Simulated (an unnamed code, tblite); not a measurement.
Removing and adding an electron: the cluster C₅. The state is a singlet with charge 0. Geometry: PBE-D4/def2-SVP. The unnamed code, gas phase; energy differences of separate SCF runs; the oxidised species was run as a doublet alone; the reduced species was run as a doublet alone.

```xyz
5

C    -0.0007    0.0004   -0.0003
C    -1.0504   -2.3138   -0.5716
C     1.0512    2.3131    0.5730
C     0.5245    1.1532    0.2834
C    -0.5245   -1.1529   -0.2844
```

The xTB rows come from tblite. HOMO above LUMO, or a gap near zero within one spin, warns that the state may not be the lowest or that an electron is smeared out. The structure comes from a short search, and lower isomers may exist.

```csv
level,−HOMO (eV),vertical IE (eV),−LUMO (eV),vertical EA (eV),HOMO–LUMO gap (eV),IE − EA (eV),remarks
GFN2-xTB,12.31,16.03,10.62,6.51,1.69,9.52,–
PBE-D4/def2-TZVPD,7.96,–,5.68,2.83,2.28,–,HOMO above zero (-1 doublet)
PBE0-D4/def2-TZVPD,9.26,–,4.92,3.02,4.33,–,–
```

Task: Estimate the rows for GFN1-xTB, PBE-D4/def2-TZVP, r2SCAN-D4/def2-TZVPD.

Result: 
| level | −HOMO (eV) | vertical IE (eV) | −LUMO (eV) | vertical EA (eV) | HOMO–LUMO gap (eV) | IE − EA (eV) | remarks |
| --- | --- | --- | --- | --- | --- | --- | --- |
| GFN1-xTB | 11.76 | 15.33 | 10.21 | 6.91 | 1.55 | 8.42 | – |
| PBE-D4/def2-TZVP | 7.94 | 11.00 | 5.67 | – | 2.28 | – | gap within one spin near zero (+1 doublet) |
| r2SCAN-D4/def2-TZVPD | 8.37 | – | 5.61 | 2.99 | 2.76 | – | – |

Relaxing the oxidised species (PBE-D4/def2-SVP) changes its energy by -0.05 eV at PBE-D4/def2-TZVP, so the adiabatic ionisation energy to this nearest minimum is 10.95 eV. The gap within one spin of the relaxed charge 1 doublet nearly closes, so an electron or hole may be smeared out by delocalisation error.  Run but left out: HF/def2-TZVPP, MP2/def2-TZVPP, CCSD/def2-TZVPP, CCSD(T)/def2-TZVPP (flagged by the program: large difference); r2SCAN-D4/def2-TZVP, PBE0-D4/def2-TZVP (charge +1 doublet: ⟨S²⟩ 1.25 to 1.27, where a pure state has 0.75).   A HOMO above zero means that the electron is unbound at that level or that self-interaction error raises the level; the energy of removing that electron tells which. Raw xTB energy differences between charge states are shifted by several eV; the methods need an empirical correction for them.

Wall time of the runs with 5 atoms in the input: PBE-D4/def2-TZVPD single point in the unnamed code (2 runs), 0.96 to 4.4 s each on 4 threads; PBE-D4/def2-TZVP single point in the unnamed code (3 runs), 0.75 to 16 s each on 4 threads; PBE0-D4/def2-TZVPD single point in the unnamed code (2 runs), 1.4 to 12 s each on 4 threads; r2SCAN-D4/def2-TZVPD single point in the unnamed code (2 runs), 2 to 42 s each on 4 threads. They ran on Arm Neoverse V2. The hosts were shared, and the unnamed code was a development build.
